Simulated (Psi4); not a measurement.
# SF (Monosulfur monofluoride): UBP86/6-31G(d) (density fitting with cc-pvdz-jkfit, spherical functions, sweep point 2)

What is the vertical electron affinity of SF (Monosulfur monofluoride) at UBP86/6-31G* (density fitting with cc-pvdz-jkfit, spherical functions, sweep point 2)? 

The calculation is run with Psi4 1.11.

**1. The structure to begin with**

SF has 2 atoms, charge 0, and is taken as a doublet. SMILES: `F[S]`. The shape is that of a GFN2-xTB optimisation.

Bond lengths: F1–S2 1.627 Å.

**2. The energy at UBP86/6-31G(d) (density fitting with cc-pvdz-jkfit, spherical functions, sweep point 2)**

The input, calc.dat:

```
memory 1.6 GB

molecule geom {
  0 2
  F      0.000000     0.000000     0.000000
  S      0.000000     0.000000     1.626530
  units angstrom
  symmetry c1
}

set globals {
  basis                6-31G*
  reference            uks
  puream               true
  scf_type             df
  dft_radial_points    99
  dft_spherical_points 590
  df_basis_scf         cc-pvdz-jkfit
  maxiter              150
}

E, wfn = energy("bp86", return_wfn=True)
print_variables()
```

The run is started by

```console
psi4 calc.dat calc.out -n 1
```

calc.out:

```text
[...]
  Running in c1 symmetry.
[...]
  Nuclear repulsion =   46.849131793744959
[...]
  Multiplicity = 2
[...]
  Nalpha       = 13
  Nbeta        = 12
[...]
    Number of basis functions: 32
[...]
   @DF-UKS iter   1:  -497.94894851313478   -1.90158e-01   6.78286e-03 ADIIS/DIIS
[...]
   @DF-UKS iter   8:  -497.96845283377672   -3.86630e-08   6.87711e-07 DIIS
[...]
   @S^2 Observed:                7.515591062E-01
[...]
    Orbital Energies [Eh]
    ---------------------
    Alpha Occupied:
       1A    -88.185411     2A    -24.339683     3A     -7.756787
       4A     -5.783858     5A     -5.781413     6A     -5.763460
       7A     -1.130174     8A     -0.657714     9A     -0.449372
      10A     -0.423267    11A     -0.402373    12A     -0.260387
      13A     -0.220727
    Alpha Virtual:
      14A     -0.097423    15A      0.224413    16A      0.292854
      17A      0.313417    18A      0.315712    19A      0.597251
      20A      0.632733    21A      0.650884    22A      0.652435
      23A      0.804743    24A      1.161512    25A      1.168534
[...]
  @DF-UKS Final Energy:  -497.96845283377672
   => Energetics <=
    Nuclear Repulsion Energy =             46.8491317937449594
    One-Electron Energy =                -781.9974567516076149
    Two-Electron Energy =                 273.3233903393367541
    DFT Exchange-Correlation Energy =     -36.1435182152508432
    Empirical Dispersion Energy =           0.0000000000000000
    VV10 Nonlocal Energy =                  0.0000000000000000
    Total Energy =                       -497.9684528337767233
[...]
 Multipole Moments:
 ------------------------------------------------------------------------------------
     Multipole            Electronic (a.u.)      Nuclear  (a.u.)        Total (a.u.)
 ------------------------------------------------------------------------------------
 L = 1.  Multiply by 2.5417464519 to convert [e a0] to [Debye]
 Dipole X            :         -0.0000000            0.0000000           -0.0000000
 Dipole Y            :          0.0000000            0.0000000            0.0000000
 Dipole Z            :         -0.7096787            0.9784726            0.2687939
 Magnitude           :                                                    0.2687939
[...]
```

Run time: 3.3 s. Hardware: 1 thread of Intel Xeon Platinum 8488C (Sapphire Rapids), shared host; peak memory 0.29 GiB.

**3. The singlet anion, same level**

The input, calc.inp:

```
memory 1600 MB

molecule {
  -1 1
  F      0.000000     0.000000     0.000000
  S      0.000000     0.000000     1.626530
  units angstrom
  symmetry c1
}

set globals {
  basis                6-31G*
  puream               true
  scf_type             df
  dft_radial_points    99
  dft_spherical_points 590
  df_basis_scf         cc-pvdz-jkfit
}

energy('bp86')
```

The run is started by

```console
psi4 -i calc.inp -o calc.out -n 1
```

calc.out, shortened:

```text
[...]
  Running in c1 symmetry.
[...]
  Nuclear repulsion =   46.849131793744959
[...]
  Multiplicity = 1
[...]
  Nalpha       = 13
  Nbeta        = 13
[...]
    Number of basis functions: 32
[...]
   @DF-RKS iter   1:  -497.91641149876455   -1.57621e-01   1.30030e-02 ADIIS/DIIS
[...]
   @DF-RKS iter   8:  -498.02294025506870   -2.41590e-09   1.78976e-07 DIIS
[...]
    Orbital Energies [Eh]
    ---------------------
    Doubly Occupied:
       1A    -87.826070     2A    -24.005328     3A     -7.397063
       4A     -5.427327     5A     -5.409918     6A     -5.409918
       7A     -0.807868     8A     -0.315979     9A     -0.125238
      10A     -0.093693    11A     -0.093693    12A      0.095764
      13A      0.095764
[...]
  @DF-RKS Final Energy:  -498.02294025506870
   => Energetics <=
    Nuclear Repulsion Energy =             46.8491317937449594
    One-Electron Energy =                -790.3688504761989861
    Two-Electron Energy =                 281.9700115626454817
    DFT Exchange-Correlation Energy =     -36.4732331352601520
    Empirical Dispersion Energy =           0.0000000000000000
    VV10 Nonlocal Energy =                  0.0000000000000000
    Total Energy =                       -498.0229402550687041
[...]
 Multipole Moments:
 ------------------------------------------------------------------------------------
     Multipole            Electronic (a.u.)      Nuclear  (a.u.)        Total (a.u.)
 ------------------------------------------------------------------------------------
 L = 1.  Multiply by 2.5417464519 to convert [e a0] to [Debye]
 Dipole X            :          0.0000000            0.0000000            0.0000000
 Dipole Y            :          0.0000000            0.0000000            0.0000000
 Dipole Z            :         -1.5068462            0.9784726           -0.5283736
 Magnitude           :                                                    0.5283736
[...]
```

It took 2.9 s on 1 thread of Intel Xeon Platinum 8488C (Sapphire Rapids), shared host; peak memory 0.29 GiB.

**4. Results**

At UBP86/6-31G* (density fitting with cc-pvdz-jkfit, spherical functions, sweep point 2):

```
                                                            quantity          value
                                            doublet SF: total energy  -497.96845 Eh
                                           doublet SF: dipole moment         0.68 D
                      doublet SF: HOMO energy (highest over α and β)       -5.71 eV
                       doublet SF: LUMO energy (lowest over α and β)       -5.54 eV
                                                    doublet SF: ⟨S²⟩          0.752
                                         singlet anion: total energy  -498.02294 Eh
                                          singlet anion: HOMO energy        2.61 eV
                                          singlet anion: LUMO energy        5.87 eV
singlet anion: HOMO–LUMO gap (to an unbound level, set by the basis)        3.27 eV
                   vertical electron affinity (to the singlet anion)       1.483 eV
```

In words: At fixed nuclei the extra electron is bound by 1.48 eV (34 kcal/mol). The basis has no diffuse functions, so the error can be as large as this value. The HOMO (singlet anion) lies at positive energy, 2.61 eV, as semi-local functionals often give for anions; only total energies tell whether the electron is bound.
